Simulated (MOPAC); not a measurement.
# C3H6O3 (SMILES COCOC=O): PM6-DH2

Aim: the vertical ionisation energy of C3H6O3 at PM6-DH2, from 2 runs. 

Program for the calculation: MOPAC 23.2.5.

6 further runs of the same task are left out: 1 that didn't finish, 5 set aside as unsound or not needed.

## 1. The system as given

The species is C3H6O3 (12 atoms), meant as a singlet with charge 0. SMILES: `COCOC=O`. Geometry: optimised at PM6-DH2. This is one conformer, not always the lowest.

Bond lengths: C1–O2 1.448 Å, O2–C3 1.402 Å, C3–O4 1.462 Å, O4–C5 1.364 Å, C5–O6 1.208 Å, C1–H7 1.096 Å, C1–H8 1.097 Å, C1–H9 1.093 Å, C3–H10 1.106 Å, C3–H11 1.098 Å, C5–H12 1.093 Å. Some angles: C1–O2–C3 116.0°, O2–C3–O4 108.2°, C3–O4–C5 121.3°, O4–C5–O6 122.9°, O2–C1–H7 102.5°, O2–C1–H8 111.1°, O2–C1–H9 109.5°, O2–C3–H10 104.9°, O2–C3–H11 114.7°, O4–C3–H10 101.5°.

## 2. Vibrational wavenumbers at PM6-DH2

calc.mop

```
PM6-DH2 THERMO CHARGE=0 FORCE AUX(PRECISION=6) THREADS=1

COCOC=O
C     -0.597828 +1    -1.551695 +1    -0.067962 +1
O      0.548778 +1    -0.960005 +1    -0.725351 +1
C      1.188495 +1     0.076383 +1    -0.031905 +1
O      0.611385 +1     1.345038 +1    -0.473236 +1
C     -0.507017 +1     1.858553 +1     0.115149 +1
O     -1.083891 +1     1.307260 +1     1.022321 +1
H     -1.023828 +1    -2.182089 +1    -0.857174 +1
H     -1.310782 +1    -0.781624 +1     0.251131 +1
H     -0.261380 +1    -2.152687 +1     0.780706 +1
H      2.201523 +1     0.130310 +1    -0.472959 +1
H      1.127423 +1     0.003241 +1     1.062214 +1
H     -0.732908 +1     2.805099 +1    -0.381496 +1
```

Command:

```console
$ mopac calc.mop
```

calc.out:

```text
MOPAC v23.2.5
PM6-DH2 CALCULATION RESULTS
[...]
           Empirical Formula: C3 H6 O3  =    12 atoms
      MOLECULAR POINT GROUP   :   C1
[...]
 DIPOLE           X         Y         Z       TOTAL
 POINT-CHG.     0.349     0.515     0.383     0.731
 HYBRID        -0.060    -0.103     0.007     0.120
 SUM            0.289     0.412     0.390     0.637
          GRADIENT NORM =   0.03225
[...]
          ZERO POINT ENERGY      53.531 KCAL/MOL
[...]
 FREQUENCY            73.64         C  1 -- H  8         +20.1% (514.4%)      4.7%
[...]
 FREQUENCY           112.60         C  1 -- H  9         +29.2% (479.5%)      3.5%
[...]
 FREQUENCY          2667.02         C  5 -- H 12         +95.8% ( 99.5%)    100.0%
[...]
 FREQUENCY          2685.71         C  1 -- H  7         +49.0% ( 72.1%)     98.8%
[...]
 FREQUENCY          2696.33         C  3 -- H 10         +78.1% ( 87.5%)     98.5%
[...]
 FREQUENCY          2755.58         C  1 -- H  7         +46.8% ( 65.9%)     97.6%
[...]
   TEMP. (K)   PARTITION FUNCTION   H.O.F.    ENTHALPY  HEAT CAPACITY ENTROPY
                                   KCAL/MOL   CAL/MOLE    CAL/K/MOL  CAL/K/MOL
 298.00  VIB.     0.4420D+02                  2592.9631    16.9311    16.2303
         ROT.     0.1412D+06                   888.2803     2.9808    26.5444
         INT.     0.6240D+07                  3481.2434    19.9119    42.7747
         TRA.     0.8265D+27                  1480.4672     4.9680    39.4043
         TOT.                     -128.540    4961.7106    24.8799    82.1790
 200.00  VIB.     0.1027D+02                  1205.7022    11.5670    10.6562
         ROT.     0.7761D+05                   596.1613     2.9808    25.3557
[...]
           FORCE CONSTANT IN CARTESIAN COORDINATES (Millidynes/A)
    ATOM   CHEMICAL       X               Y               Z
   NUMBER   SYMBOL  FORCE CONSTANT  FORCE CONSTANT  FORCE CONSTANT
      1       C        6.354748        6.677831        6.118540
      2       O        7.044763        5.950565        1.058549
      3       C        7.156751        6.850956        5.413940
      4       O        4.894059        2.508980        6.067198
      5       C       12.438331        3.663227        8.053691
      6       O       11.459697        1.311176        2.373612
      7       H        0.949719        3.792262        0.622292
      8       H        1.249131        1.703882        2.375629
      9       H        1.174679        0.838025        3.344854
     10       H        3.529446        0.757866        1.157164
[...]
 * JOB ENDED NORMALLY *
[...]
```

Run time: 0.33 s. Hardware: 1 thread of AMD EPYC 7R43 (Zen 3), shared host.

## 3. The doublet cation: a single-point energy at PM6-DH2

input.mop

```
1SCF DISP DOUBLET CHARGE=1 PM6-DH2 AUX(PRECISION=6) T=10M THREADS=1
C3H6O3 energy

C -0.597828 1 -1.551695 1 -0.067962 1
O 0.548778 1 -0.960005 1 -0.725351 1
C 1.188495 1 0.076383 1 -0.031905 1
O 0.611385 1 1.345038 1 -0.473236 1
C -0.507017 1 1.858553 1 0.115149 1
O -1.083891 1 1.307260 1 1.022321 1
H -1.023828 1 -2.182089 1 -0.857174 1
H -1.310782 1 -0.781624 1 0.251131 1
H -0.261380 1 -2.152687 1 0.780706 1
H 2.201523 1 0.130310 1 -0.472959 1
H 1.127423 1 0.003241 1 1.062214 1
H -0.732908 1 2.805099 1 -0.381496 1
```

Command:

```console
$ mopac input.mop
```

input.out (excerpt; [...] marks lines left out):

```text
MOPAC v23.2.5
PM6-DH2 CALCULATION RESULTS
[...]
           Empirical Formula: C3 H6 O3  =    12 atoms
      MOLECULAR POINT GROUP   :   C1
[...]
     SCF FIELD WAS ACHIEVED
[...]
                              SUM =        105.61058 KCAL/MOL = FINAL HEAT OF FORMATION
          TOTAL ENERGY            =      -1313.39371 EV
          ELECTRONIC ENERGY       =      -4602.55179 EV
          CORE-CORE REPULSION     =       3289.15808 EV
          COSMO AREA              =        120.30 SQUARE ANGSTROMS
          COSMO VOLUME            =        108.02 CUBIC ANGSTROMS
          IONIZATION POTENTIAL    =         16.048237 EV
          ALPHA SOMO LUMO (EV)    =        -16.119 -6.116
          BETA  SOMO LUMO (EV)    =        -16.048 -9.556
          NO. OF ALPHA ELECTRONS  =         18
          NO. OF BETA  ELECTRONS  =         17
          MOLECULAR WEIGHT        =         90.0786         POINT GROUP:  C1
[...]
                             CARTESIAN COORDINATES
   1    C       -0.597828000    -1.551695000    -0.067962000
[...]
              NET ATOMIC CHARGES AND DIPOLE CONTRIBUTIONS
  ATOM NO.   TYPE          CHARGE      No. of ELECS.   s-Pop       p-Pop
    1          C          -0.340526        4.3405     1.14369     3.19684
    2          O           0.244948        5.7551     1.88389     3.87116
    3          C           0.002074        3.9979     1.15417     2.84375
    4          O          -0.360193        6.3602     1.85696     4.50323
    5          C           0.470241        3.5298     1.15141     2.37835
    6          O          -0.417610        6.4176     1.85705     4.56056
    7          H           0.233184        0.7668     0.76682
    8          H           0.252530        0.7475     0.74747
    9          H           0.254280        0.7457     0.74572
   10          H           0.237886        0.7621     0.76211
   11          H           0.207289        0.7927     0.79271
   12          H           0.215897        0.7841     0.78410
 DIPOLE           X         Y         Z       TOTAL
 POINT-CHG.     1.310    -3.875    -1.175     4.255
 HYBRID        -0.035    -0.129    -0.013     0.134
 SUM            1.275    -4.003    -1.188     4.366
[...]
                    (S**2)  =    0.773797
[...]
 * JOB ENDED NORMALLY *
[...]
```

It took 0.06 s on 1 thread of AMD EPYC 7R43 (Zen 3), shared host.

## 4. Outcome

Level: PM6-DH2.

| quantity | value |
| --- | --- |
| run 2, PM6-DH2: heat of formation | -128.5 kcal/mol |
| run 2, PM6-DH2: lowest harmonic wavenumber | 74 cm⁻¹ |
| run 2, PM6-DH2: highest harmonic wavenumber | 2756 cm⁻¹ |
| run 2, PM6-DH2: zero-point energy | 224.0 kJ/mol |
| doublet cation: total energy | -48.26633 Eh |
| doublet cation: HOMO energy (over α and β) | -16.05 eV |
| doublet cation: LUMO energy (over α and β) | -9.56 eV |
| doublet cation: dispersion energy | -2.94 kJ/mol |
| doublet cation: heat of formation | 105.6 kcal/mol |
| doublet cation: ⟨S²⟩ | 0.774 |
| vertical ionisation energy (to the doublet cation) | 10.154 eV |

What this shows: Removing an electron at fixed nuclei costs 10.15 eV (980 kJ/mol). All 30 modes (run 2, PM6-DH2) are real, so the shape is a minimum at this level.
